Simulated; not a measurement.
A first try at a test of scalar relativity of ClMg (charge -1), using the program, Python API.

Script `clmg_x2c.py`:
```python
import dft
import numpy as np


def main() -> None:
    geometry = (
        dft.Crystal.molecule()
        .atom("Mg", (0.0, 0.0, 0.0))
        .atom("Cl", (0.0, 0.0, 2.425))
    )

    calc = geometry
    calc = calc.functional("PBE")
    calc = calc.charge(-1)
    calc = calc.forces()
    sets = {"none": "cc-pVTZ", "scalar": "cc-pVTZ-DK"}
    found = {kind: calc.basis(gaussian=basis).pseudopotentials(relativity=kind).run(threads=1).report for kind, basis in sets.items()}
    for kind, each in found.items():
        dipole = 4.803205 * np.linalg.norm(each["charge_distribution"]["dipole_moment_e_ang"])
        print(f"{kind:7s} E = {each['free_energy_ev']:.4f} eV  dipole {dipole:.3f} D  largest force {np.abs(each['forces_ev_ang']).max():.4f} eV/A")
    print(f"relativity lowers the total energy by {found['none']['free_energy_ev'] - found['scalar']['free_energy_ev']:.3f} eV")


if __name__ == "__main__":
    main()
```

```console
$ python clmg_x2c.py
Traceback (most recent call last):
  File "clmg_x2c.py", line 25, in <module>
    main()
    ~~~~^^
  File "clmg_x2c.py", line 13, in main
    calc = calc.functional("PBE")
           ^^^^^^^^^^^^^^^
AttributeError: 'Crystal' object has no attribute 'functional'
```

What is wrong, and how is it mended?

The fault: settings are called on the crystal, without .calculation(). The change:

```diff
--- before
+++ after
@@ -11,3 +11,3 @@
 
-    calc = geometry
+    calc = geometry.calculation()
     calc = calc.functional("PBE")
```

The mended script runs so:

```console
$ python clmg_x2c.py
none    E = -17961.9816 eV  dipole 3.798 D  largest force 0.0813 eV/A
scalar  E = -18009.1477 eV  dipole 3.771 D  largest force 0.0813 eV/A
relativity lowers the total energy by 47.166 eV
```

Reading the output:
- Total energies depend on the basis set; only differences at equal settings carry meaning.
- The geometry is a force-field or estimated start, not a minimum of this method. The basis set changes with the Hamiltonian (a set recontracted for scalar relativity), and most of the change in the total lies in the cores.
- An ion's dipole depends on the origin; the program takes it about the centre of nuclear charge.
- The spin state was assumed, and another may lie lower.
- Anions want diffuse functions, which this basis lacks.
- Hardware and time: 2.5 s on 1 thread of Arm Neoverse V1, on a shared host, peak memory 0.18 GiB.

(Lines on the test bed's own set-up are left out of the output.)
